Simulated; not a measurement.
## What each rung costs, and what it gives

Saddle point of C₂H₆O₃, closed shell (C₂H₄O₂ (CC(=O)O) + H₂O → C₂H₄O₂ (C=C(O)O) + H₂O; bonds formed: H1–O7, O5–H6; bonds broken: H1–C2, H6–O7), PBE0-D4/def2-TZVP structure:

H1  (0.900, 0.163, 0.785)
C2  (0.482, 0.860, -0.482)
C3  (-0.717, 0.135, -0.505)
O4  (-1.864, 0.761, -0.741)
O5  (-0.792, -1.097, -0.178)
H6  (0.107, -1.209, 0.626)
O7  (0.946, -0.825, 1.415)
H8  (0.406, 1.927, -0.649)
H9  (1.307, 0.376, -0.999)
H10  (-2.575, 0.142, -0.524)
H11  (1.801, -1.233, 1.251)
(Å)

Barriers are electronic and count from the start structure reached by relaxing down the imaginary mode.

Program: an electronic-structure code. Basis: as named in each row. Cores are frozen in the correlated methods. B3LYP uses VWN-RPA correlation. Extrapolation: Hartree–Fock as exp(−7.88 √X), correlation as X^−2.97.

Times are rough, for one single point on 4 threads of a shared host (Intel Xeon Platinum 8259CL).

The estimate by CCSD(T) at an estimated basis limit (MP2 extrapolated from triple and quadruple zeta, plus CCSD(T) − MP2 in triple zeta) is 202.3 kJ/mol.

```csv
method,basis,time (s),barrier (kJ/mol),method less estimate
HF,STO-3G,under 1,237.5,35.2
PBE-D4,STO-3G,under 1,19.2,-183.1
SPW92,def2-SVP,under 1,80.0,-122.3
B3LYP-D4,6-31G,under 1,171.2,-31.1
PBE-D4,def2-SVP,under 1,130.4,-71.9
PBE0-D4,def2-SVP,under 1,156.3,-46.0
SPW92,def2-TZVPP,1,102.5,-99.8
BLYP-D4,def2-TZVPP,2,170.9,-31.4
PBE-D4,def2-TZVPP,2,151.2,-51.1
wB97M-V,def2-SVP,3,170.8,-31.5
B3LYP-D4,def2-TZVPP,3,185.2,-17.1
BHLYP-D4,def2-TZVPP,3,210.9,8.6
r2SCAN-D4,def2-TZVPP,3,162.9,-39.3
PBE0-D4,def2-TZVPP,3,171.8,-30.5
CAM-B3LYP-D4,def2-TZVPP,4,187.7,-14.6
CCSD(T),def2-SVP,4,204.6,2.3
r2SCAN0-D4,def2-TZVPP,5,178.2,-24.1
PBE-QIDH,def2-TZVPP,6,187.9,-14.4
B2PLYP,def2-TZVPP,6,193.5,-8.8
RPA on PBE,def2-TZVPP,6,198.1,-4.2
B97M-V,def2-TZVPP,6,191.1,-11.2
wB97X-V,def2-TZVPP,8,194.7,-7.6
wB97M-V,def2-TZVPP,8,190.5,-11.8
MP2,def2-QZVPP,23,191.8,-10.5
CCSD(T),def2-TZVPP,110,199.5,-2.8
```

All methods are single points on the PBE0-D4 structures.

The T1 diagnostic stays at or below 0.015.
